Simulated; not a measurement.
The same path of H + H5NSi (8 atoms, charge 0, multiplicity 2) was run twice with different band settings. Lost on the way: H1–N2. Made: H1–H4.

These are results of UKS PBE0-D4/def2-SVP, not measurements.

Relaxed end points:

```xyz
8
Properties=species:S:1:pos:R:3
H 1.030 -0.886 0.859
N 1.016 0.047 0.464
Si -0.213 0.456 -0.687
H -1.423 -2.094 1.395
H 1.296 0.732 1.157
H -1.612 0.598 -0.155
H 0.153 1.765 -1.307
H -0.247 -0.618 -1.726
```

```xyz
8
Properties=species:S:1:pos:R:3
H 0.222 -2.104 1.598
N 0.504 0.141 0.474
Si -0.246 0.813 -0.979
H 0.084 -2.760 1.967
H 0.870 0.878 1.092
H -1.508 1.514 -0.571
H 0.648 1.807 -1.656
H -0.574 -0.289 -1.924
```

Common settings: movable images 5; climbing image yes; spring 5.0 eV/Å²; optimiser quadratic models (default); start path through a guess of the saddle point; iteration limit 60; end points relaxed.

| run | force threshold |
| --- | --- |
| 1 | 0.05 eV/Å |
| 2 | 0.5 eV/Å |

Problem. What does each run give, and how far can it be trusted?

Solution. Run 1: converged after 11 iterations, highest image 0.614 eV above the first end. A vibrational analysis at the climbing image gives one clearly imaginary mode, 898i cm⁻¹: a first-order saddle point.
Run 2: converged after 5 iterations, highest image 0.625 eV above the first end. The threshold of 0.5 eV/Å is loose, so the images may lie well off the minimum-energy path. The order of the stationary point at the top wasn't checked.

Wall-clock times: PBE0-D4/def2-SVP relaxation (2 runs, 8 atoms), 14 to 19 s each; PBE0-D4/def2-SVP vibrational analysis, 22 s; PBE0-D4/def2-SVP path search (2 runs, 8 atoms), 24 to 46 s each. They ran on 2 threads of AMD EPYC 9R14 (Zen 4). This isn't a like-for-like benchmark. The hosts were shared with other jobs. The program was a development build.
